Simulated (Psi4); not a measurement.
# MgCl2 (SMILES [Cl][Mg][Cl]): PBE/pcseg-1 (sweep point 2)

Aim: the energy change on altering one bond length of MgCl2 at PBE/pcseg-1 (sweep point 2), from 2 runs. The job is set up through a Python script.

The calculation is run with Psi4 1.11.

2 further runs of the same task are left out: 2 that didn't finish.

## Step 1: Starting point

MgCl2 has 3 atoms, charge 0, and is taken as a singlet. As SMILES, `[Cl][Mg][Cl]`. The shape is that of a PBE0-D4/def2-TZVP optimisation.

Bond lengths: Cl1–Mg2 2.169 Å, Mg2–Cl3 2.169 Å. Angles: Cl1–Mg2–Cl3 179.9°.

## Step 2: The energy at PBE/pcseg-1 (sweep point 2)

The input, run.py:

```python
import psi4

psi4.set_memory(1600000000)
psi4.set_num_threads(1)
psi4.set_output_file('psi4.out', False)

m = psi4.geometry("""
0 1
Cl     0.464200     2.042800     0.469200
Mg    -0.005100    -0.021200    -0.004700
Cl    -0.470100    -2.086400    -0.477600
symmetry c1
""")

options = {'puream': True, 'scf_type': 'pk', 'dft_radial_points': 99, 'dft_spherical_points': 590}
psi4.set_options(options)

E = psi4.energy('pbe/pcseg-1')
print(f'pbe/pcseg-1 energy: {E:.10f} Eh')
```

The run is started by

```bash
python run.py
```

psi4.out:

```text
[...]
  Running in c1 symmetry.
[...]
  Nuclear repulsion =  134.789972260896889
[...]
  Multiplicity = 1
[...]
  Nalpha       = 23
  Nbeta        = 23
[...]
    Number of basis functions: 46
[...]
   @RKS iter   1: -1119.92376780424570   -2.04556e-01   9.55827e-03 ADIIS/DIIS
[...]
   @RKS iter   7: -1120.07232525480049   -8.58881e-08   6.34464e-07 DIIS
[...]
    Orbital Energies [Eh]
    ---------------------
    Doubly Occupied:
       1A   -100.619746     2A   -100.619745     3A    -46.303356
       4A     -9.145568     5A     -9.145563     6A     -6.970034
       7A     -6.970030     8A     -6.965725     9A     -6.965725
      10A     -6.965724    11A     -6.965724    12A     -3.030350
      13A     -1.824205    14A     -1.824205    15A     -1.821446
      16A     -0.723222    17A     -0.719767    18A     -0.343880
      19A     -0.319048    20A     -0.289300    21A     -0.289300
      22A     -0.282321    23A     -0.282321
[...]
  @RKS Final Energy: -1120.07232525480049
   => Energetics <=
    Nuclear Repulsion Energy =            134.7899722608968887
    One-Electron Energy =               -1819.5971572392816142
    Two-Electron Energy =                 637.2989770438941832
    DFT Exchange-Correlation Energy =     -72.5641173203101602
    Empirical Dispersion Energy =           0.0000000000000000
    VV10 Nonlocal Energy =                  0.0000000000000000
    Total Energy =                      -1120.0723252548004893
[...]
 Multipole Moments:
 ------------------------------------------------------------------------------------
     Multipole            Electronic (a.u.)      Nuclear  (a.u.)        Total (a.u.)
 ------------------------------------------------------------------------------------
 L = 1.  Multiply by 2.5417464519 to convert [e a0] to [Debye]
 Dipole X            :         -0.0033001           -0.0010543           -0.0043544
 Dipole Y            :          0.0009101            0.0002905            0.0012006
 Dipole Z            :         -0.0000000            0.0000000           -0.0000000
 Magnitude           :                                                    0.0045168
[...]
```

The script printed:

```text
pbe/pcseg-1 energy: -1120.0723252548 Eh
```

It took 3.3 s on 1 thread of Intel Xeon Platinum 8559C (Emerald Rapids), shared host; peak memory 0.38 GiB.

## Step 3: The distorted shape

The input, calc.py:

```python
import psi4

psi4.set_memory('1600 MB')
psi4.set_num_threads(1)
psi4.core.set_output_file('run.log', False)

geom = psi4.geometry("""
0 1
Cl     0.698845     3.074777     0.706145
Mg    -0.005100    -0.021200    -0.004700
Cl    -0.470100    -2.086400    -0.477600
units angstrom
symmetry c1
""")

psi4.set_options({
    'puream': True,
    'scf_type': 'pk',
    'dft_radial_points': 99,
    'dft_spherical_points': 590,
})

result, w = psi4.energy("pbe/pcseg-1", return_wfn=True)
print(f'pbe/pcseg-1 energy: {result:.10f} Eh')
```

The run is started by

```bash
python calc.py
```

run.log:

```text
[...]
  Running in c1 symmetry.
[...]
  Nuclear repulsion =  111.150259576523581
[...]
  Multiplicity = 1
[...]
  Nalpha       = 23
  Nbeta        = 23
[...]
    Number of basis functions: 46
[...]
   @RKS iter   1: -1119.77948762932147   -2.61097e-01   1.07080e-02 ADIIS/DIIS
[...]
   @RKS iter  10: -1120.00265312063334   -7.59899e-08   9.19846e-07 DIIS
[...]
    Orbital Energies [Eh]
    ---------------------
    Doubly Occupied:
       1A   -100.645939     2A   -100.588832     3A    -46.366240
       4A     -9.171890     5A     -9.106701     6A     -6.996818
       7A     -6.991805     8A     -6.991805     9A     -6.934690
      10A     -6.926382    11A     -6.926382    12A     -3.082357
      13A     -1.876540    14A     -1.876540    15A     -1.873280
      16A     -0.747192    17A     -0.654883    18A     -0.360148
      19A     -0.309765    20A     -0.309765    21A     -0.260485
      22A     -0.225051    23A     -0.225051
[...]
  @RKS Final Energy: -1120.00265312063334
   => Energetics <=
    Nuclear Repulsion Energy =            111.1502595765235810
    One-Electron Energy =               -1772.1275125092693088
    Two-Electron Energy =                 613.4295132891364801
    DFT Exchange-Correlation Energy =     -72.4549134770242773
    Empirical Dispersion Energy =           0.0000000000000000
    VV10 Nonlocal Energy =                  0.0000000000000000
    Total Energy =                      -1120.0026531206333402
[...]
 Multipole Moments:
 ------------------------------------------------------------------------------------
     Multipole            Electronic (a.u.)      Nuclear  (a.u.)        Total (a.u.)
 ------------------------------------------------------------------------------------
 L = 1.  Multiply by 2.5417464519 to convert [e a0] to [Debye]
 Dipole X            :         -0.3305844           -0.0702992           -0.4008836
 Dipole Y            :         -1.1814075           -0.2495293           -1.4309368
 Dipole Z            :         -0.0000000            0.0000000            0.0000000
 Magnitude           :                                                    1.4860309
[...]
```

On the terminal:

```text
pbe/pcseg-1 energy: -1120.0026531206 Eh
```

It took 3.6 s on 1 thread of Intel Xeon Platinum 8559C (Emerald Rapids), shared host; peak memory 0.37 GiB.

## Step 4: What came out

At PBE/pcseg-1 (sweep point 2):

| quantity | value |
| --- | --- |
| first shape: total energy | -1120.07233 Eh |
| first shape: dipole moment | 0.01 D |
| first shape: HOMO energy | -7.68 eV |
| first shape: LUMO energy | -2.73 eV |
| first shape: HOMO–LUMO gap | 4.95 eV |
| distorted shape: total energy | -1120.00265 Eh |
| distorted shape: dipole moment | 3.78 D |
| distorted shape: HOMO energy | -6.12 eV |
| distorted shape: LUMO energy | -4.66 eV |
| distorted shape: HOMO–LUMO gap | 1.47 eV |
| energy change with the Cl1–Mg2 bond stretched from 2.169 to 3.254 Å | 1.896 eV |

**Reading.** With the Cl1–Mg2 bond stretched from 2.169 to 3.254 Å the energy rises by 1.90 eV (44 kcal/mol). The first shape isn't relaxed at this level, so the change isn't measured from a minimum.
